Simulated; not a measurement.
The input, for the program:

```yaml
crystal:
  periodic: [false, false, false]
  atoms:
    - {symbol: C, position_ang: [0.084376, 0.005225, 1.761198]}
    - {symbol: Ge, position_ang: [-0.080498, 0.013599, -0.037209]}
    - {symbol: N, position_ang: [-0.003878, -0.018825, -1.723989]}
basis:
  gaussian: {orbitals: def2-SVP}
magnetization: {spin_polarized: false, initial_magnetization: 3}
correlation: {method: mp2, electrons: outside_noble_gas}
```

```sh
$ dft run in.yaml --threads 1 --pin off --events-out ev --progress --plain --max-ram 2393MiB
```

Task: Roughly how long does this take on 1 thread of Arm Neoverse N1, shared host, and how much host memory?

Result: 21 s wall and 0.12 GiB.

```
598 factors; integrals over basis functions are off by at most 1.1e-3 eV
mean field evaluation 1: about -58960.3042 eV, gradient 4.0e1 eV
mean field evaluation 2: about -58960.3310 eV, gradient 4.0e1 eV
mean field evaluation 4: about -58964.3126 eV, gradient 2.2e1 eV
mean field evaluation 8: about -58967.5584 eV, gradient 2.1e0 eV
mean field evaluation 16: about -58967.6220 eV, gradient 3.6e-3 eV
mean field evaluation 32: about -58968.0070 eV, gradient 9.9e-5 eV
mean field evaluation 64: about -58968.0131 eV, gradient 1.1e-1 eV
mean field evaluation 96: about -58967.6220 eV, gradient 5.6e-6 eV
mean field evaluation 128: about -58968.0070 eV, gradient 8.3e-2 eV
mean field evaluation 160: about -58968.0106 eV, gradient 2.4e-1 eV
mean field evaluation 192: about -58968.0127 eV, gradient 1.1e-2 eV
mean field evaluation 224: about -58968.0038 eV, gradient 3.7e-1 eV
mean field evaluation 256: about -58968.0072 eV, gradient 1.8e-2 eV
mean field evaluation 288: about -58960.7228 eV, gradient 1.5e1 eV
mean field evaluation 320: about -58967.0363 eV, gradient 3.8e0 eV
mean field evaluation 352: about -58960.3037 eV, gradient 4.0e1 eV
mean field evaluation 384: about -58967.6220 eV, gradient 1.8e-4 eV
mean field -58968.01356288 eV, -2167.0345284806 hartree, gradient 3.5e-9 eV, S^2 3.750000; 18 other end points of the search recorded, 0 dependent functions left out
unrestricted determinant -58969.47542494 eV, -2167.0882509206 hartree, S^2 4.8087
16 core orbitals not correlated: weight in the atoms' cores, before any rotation towards them, 0.995 or more for the frozen orbitals, at most 0.005 for the correlated occupied ones
reference -58968.01356288 eV, -2167.0345284806 hartree; 8, 5 occupied and 36, 39 virtual orbitals, 598 factors
second order -8.08586816 eV of doubles, -0.13621474 eV of singles
Total energy: -58976.23564578 eV, -2167.3366844540 hartree
```
